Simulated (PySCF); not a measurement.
Isomers of C4H4FN, mass 85.033 u with the commonest isotopes. Level of theory: PySCF 2.14.0, PBE0-D3(BJ)/def2-SVP geometry optimisation, gas phase. One conformer each, none proved a minimum here; rigid rotors.

Question: Order these by rotational constant C, largest first.
A. `C/C(C#N)=C/F`
B. `N#CC1(F)CC1`
C. `[N:1]#[C:2][CH2:3]/[CH:4]=[CH:5]/[F:6]` with C2–C3–C4–C5 -120°
D. `[H]/N=C\C#CCF`
E. `[F:1]/[CH:2]=[CH:3]/[C:4]1=[N:5][CH2:6]1` with C2–C3–C4–N5 180°

Answer: B (2502 MHz), A (1956 MHz), E (1574 MHz), C (1389 MHz), D (1209 MHz).

Question: Order these by rotational constant B, smallest first.
A. `[F:1]/[CH:2]=[CH:3]/[C:4]1=[N:5][CH2:6]1` with C2–C3–C4–N5 180°
B. `[N:1]#[C:2][CH2:3]/[CH:4]=[CH:5]/[F:6]` with C2–C3–C4–C5 -120°
C. `N#CC1(F)CC1`
D. `[H]/N=C\C#CCF`
E. `C/C=C(/F)C#N`
F. `C/C(C#N)=C/F`

Answer: D (1267 MHz), B (1459 MHz), A (1722 MHz), C (3158 MHz), E (3383 MHz), F (3481 MHz).

Question: Order these by out-of-plane moment Σ m c² = (Ia + Ib − Ic)/2, smallest first.
A. `[N:1]#[C:2][CH2:3]/[CH:4]=[CH:5]/[F:6]` with C2–C3–C4–C5 -120°
B. `N#CC1(F)CC1`
C. `C/C(C#N)=C/F`

Answer: C (1.59 u·Å²), A (9.12 u·Å²), B (20.04 u·Å²).

| SMILES | point group | Ia (u·Å²) | Ib (u·Å²) | Ic (u·Å²) | κ | μa (D) | μb (D) | μc (D) |
| --- | --- | --- | --- | --- | --- | --- | --- | --- |
| C/C(C#N)=C/F | Cs | 116.45 | 145.16 | 258.44 | 0.28 | 1.83 | 4.25 | 0.00 |
| [H]/N=C\C#CCF | – | 22.17 | 398.96 | 417.90 | -0.99 | 1.40 | 1.80 | 0.03 |
| C/C=C(/F)C#N | – | 113.65 | 149.39 | 259.89 | 0.15 | 3.60 | 0.90 | 0.00 |
| F/C=C/C1=NC1 | Cs | 30.97 | 293.49 | 320.99 | -0.98 | 1.74 | 1.69 | 0.01 |
| N#CC/C=C/F | C1 | 35.78 | 346.39 | 363.93 | -0.99 | 2.08 | 2.80 | 0.28 |
| N#CC1(F)CC1 | Cs | 82.05 | 160.02 | 202.00 | -0.64 | 3.47 | 1.41 | 0.00 |

Time and hardware: 6 timed runs behind this (PBE0-D3(BJ)/def2-SVP geometry optimisation; inputs of 10 atoms) took 17 to 35 s of wall time each (median 26 s), on one thread of Arm Neoverse V1 (where recorded). Some hosts were shared with other jobs.
